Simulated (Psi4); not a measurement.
**BPH4 (SMILES BP): wB97M-V/def2-QZVP (density fitting, sweep point 5)**

What is the vertical electron affinity of BPH4 at wB97M-V/def2-QZVP (density fitting, sweep point 5)? 

The results are computed with Psi4 1.11.

**1. Starting point**

BPH4 has 6 atoms, charge 0, and is taken as a singlet. SMILES: `BP`. The coordinates come from a GFN2-xTB relaxation.

Bond lengths: B1–P2 1.841 Å, B1–H3 1.169 Å, B1–H4 1.169 Å, P2–H5 1.378 Å, P2–H6 1.378 Å. Angles: B1–P2–H5 103.7°, B1–P2–H6 103.7°, P2–B1–H3 119.5°, P2–B1–H4 119.5°, H5–P2–H6 96.8°, H3–B1–H4 120.3°.

**2. A single-point energy at wB97M-V/def2-QZVP (density fitting, sweep point 5)**

The input, calc.py:

```python
import psi4

psi4.set_memory(1600000000)
psi4.set_num_threads(1)
psi4.set_output_file('bh4p.out', False)

molecule = psi4.geometry("""
0 1
B      0.00502667    -1.64020669     0.22465064
P      0.71571487     1.75512093     0.49062959
H     -1.46918647    -2.55337904     1.59290684
H      1.24576415    -2.91182229    -1.08834997
H      1.13215382     2.49264324    -1.97234495
H     -1.62945415     2.85764385     0.75250784
units au
symmetry c1
""")

psi4.set_options({
    'basis': 'def2-QZVP',
    'puream': True,
    'scf_type': 'df',
    'dft_radial_points': 99,
    'dft_spherical_points': 590,
})

E, wfn = psi4.energy('wb97m-v', return_wfn=True)
print('E =', round(E, 9))
for k, v in sorted(psi4.core.scalar_variables().items()):
    print(f'{k:45s} {v:18.10f}')
```

Started as:

```sh
$ python calc.py
```

bh4p.out:

```text
[...]
  Running in c1 symmetry.
[...]
  Nuclear repulsion =   46.914828271215498
[...]
  Multiplicity = 1
[...]
  Nalpha       = 12
  Nbeta        = 12
[...]
    Number of basis functions: 247
[...]
   @DF-RKS iter   1:  -368.46996223873737   -4.81942e-01   1.73986e-03 ADIIS/DIIS
[...]
   @DF-RKS iter   8:  -368.55404671415971   -2.66195e-07   3.55723e-07 DIIS
[...]
    Orbital Energies [Eh]
    ---------------------
    Doubly Occupied:
       1A    -77.350543     2A     -6.910044     3A     -6.711007
       4A     -4.823280     5A     -4.821762     6A     -4.820053
       7A     -0.776536     8A     -0.605533     9A     -0.513449
      10A     -0.445215    11A     -0.442914    12A     -0.358456
[...]
  @DF-RKS Final Energy:  -368.55404671415971
   => Energetics <=
    Nuclear Repulsion Energy =             46.9148282712154980
    One-Electron Energy =                -600.4004103624665731
    Two-Electron Energy =                 206.3018585101693532
    DFT Exchange-Correlation Energy =     -21.4690476967610024
    Empirical Dispersion Energy =           0.0000000000000000
    VV10 Nonlocal Energy =                  0.0987245636829666
    Total Energy =                       -368.5540467141597105
[...]
 Multipole Moments:
 ------------------------------------------------------------------------------------
     Multipole            Electronic (a.u.)      Nuclear  (a.u.)        Total (a.u.)
 ------------------------------------------------------------------------------------
 L = 1.  Multiply by 2.5417464519 to convert [e a0] to [Debye]
 Dipole X            :          1.0209643           -1.1723780           -0.1514137
 Dipole Y            :          0.9881627           -0.8646373            0.1235254
 Dipole Z            :          0.9029555           -1.0727861           -0.1698306
 Magnitude           :                                                    0.2588959
[...]
```

The script printed:

```text
E = -368.554046714
CURRENT ENERGY                                   -368.5540467142
CURRENT REFERENCE ENERGY                         -368.5540467142
DD SOLVATION ENERGY                                 0.0000000000
DFT FUNCTIONAL TOTAL ENERGY                      -368.5540467142
DFT TOTAL ENERGY                                 -368.5540467142
DFT VV10 ENERGY                                     0.0987245637
DFT XC ENERGY                                     -21.4690476968
GRID ELECTRONS ALPHA                               11.9999999757
GRID ELECTRONS BETA                                11.9999999757
GRID ELECTRONS TOTAL                               23.9999999513
NUCLEAR REPULSION ENERGY                           46.9148282712
ONE-ELECTRON ENERGY                              -600.4004103625
PCM POLARIZATION ENERGY                             0.0000000000
PE ENERGY                                           0.0000000000
SCF ITERATION ENERGY                             -368.5540467142
SCF ITERATIONS                                      8.0000000000
SCF TOTAL ENERGY                                 -368.5540467142
TWO-ELECTRON ENERGY                               206.3018585102
XC GRID RADIAL POINTS                              99.0000000000
XC GRID SPHERICAL POINTS                          590.0000000000
XC GRID TOTAL POINTS                           337120.0000000000
```

It took 1.7 min on 1 thread of AMD EPYC 9R14 (Zen 4), shared host; peak memory 1.3 GiB.

**3. The doublet anion**

The input, calc.py:

```python
import psi4

psi4.set_memory('1600 MB')
psi4.set_num_threads(1)
psi4.set_output_file('psi4.out', False)

molecule = psi4.geometry("""
-1 2
B      0.00502667    -1.64020669     0.22465064
P      0.71571487     1.75512093     0.49062959
H     -1.46918647    -2.55337904     1.59290684
H      1.24576415    -2.91182229    -1.08834997
H      1.13215382     2.49264324    -1.97234495
H     -1.62945415     2.85764385     0.75250784
units au
symmetry c1
""")

psi4.set_options(dict(reference='uks', puream=True, scf_type='df', dft_radial_points=99, dft_spherical_points=590, maxiter=150))

energy_value, wavefunction = psi4.energy('wb97m-v/def2-QZVP', molecule=molecule, return_wfn=True)
print('E =', round(energy_value, 9))
```

Started as:

```sh
$ python calc.py
```

psi4.out:

```text
[...]
  Running in c1 symmetry.
[...]
  Nuclear repulsion =   46.914828271215498
[...]
  Multiplicity = 2
[...]
  Nalpha       = 13
  Nbeta        = 12
[...]
    Number of basis functions: 247
[...]
   @DF-UKS iter   1:  -368.31849505403551   -3.30475e-01   2.50136e-03 ADIIS/DIIS
[...]
   @DF-UKS iter   9:  -368.54751639194632   -2.75115e-07   3.34483e-07 DIIS
[...]
   @S^2 Observed:                7.530715600E-01
[...]
    Orbital Energies [Eh]
    ---------------------
    Alpha Occupied:
       1A    -77.135866     2A     -6.633971     3A     -6.495074
       4A     -4.608132     5A     -4.606198     6A     -4.603105
       7A     -0.561055     8A     -0.378008     9A     -0.304114
      10A     -0.223865    11A     -0.212929    12A     -0.152150
      13A      0.007919
    Alpha Virtual:
      14A      0.225924    15A      0.240614    16A      0.249466
      17A      0.275178    18A      0.280912    19A      0.297917
      20A      0.332272    21A      0.345955    22A      0.375392
      23A      0.378838    24A      0.405108    25A      0.456949
[...]
  @DF-UKS Final Energy:  -368.54751639194632
   => Energetics <=
    Nuclear Repulsion Energy =             46.9148282712154980
    One-Electron Energy =                -605.7446388433581888
    Two-Electron Energy =                 211.7330932150170781
    DFT Exchange-Correlation Energy =     -21.5517205880620608
    Empirical Dispersion Energy =           0.0000000000000000
    VV10 Nonlocal Energy =                  0.1009215532413887
    Total Energy =                       -368.5475163919462602
[...]
 Multipole Moments:
 ------------------------------------------------------------------------------------
     Multipole            Electronic (a.u.)      Nuclear  (a.u.)        Total (a.u.)
 ------------------------------------------------------------------------------------
 L = 1.  Multiply by 2.5417464519 to convert [e a0] to [Debye]
 Dipole X            :          1.2973624           -1.1723780            0.1249844
 Dipole Y            :          2.2908259           -0.8646373            1.4261886
 Dipole Z            :          1.0087554           -1.0727861           -0.0640306
 Magnitude           :                                                    1.4330858
[...]
```

The script printed:

```text
E = -368.547516392
```

It took 2.8 min on 1 thread of AMD EPYC 9R14 (Zen 4), shared host; peak memory 1.3 GiB.

**4. Outcome**

At wB97M-V/def2-QZVP (density fitting, sweep point 5):

```
                                         quantity          value
                       singlet BPH4: total energy  -368.55405 Eh
                      singlet BPH4: dipole moment         0.66 D
                        singlet BPH4: HOMO energy       -9.75 eV
                        singlet BPH4: LUMO energy        0.10 eV
                      singlet BPH4: HOMO–LUMO gap        9.86 eV
                      doublet anion: total energy  -368.54752 Eh
doublet anion: HOMO energy (highest over α and β)        0.22 eV
 doublet anion: LUMO energy (lowest over α and β)        5.99 eV
                              doublet anion: ⟨S²⟩          0.753
vertical electron affinity (to the doublet anion)      -0.178 eV
```

The anion lies 0.18 eV (4.1 kcal/mol) above the neutral: the electron isn't bound at this level, and such a value depends on the basis. Without diffuse functions anions come out too high. The HOMO (doublet anion) lies at positive energy, 0.22 eV; only total energies tell whether the electron is bound.
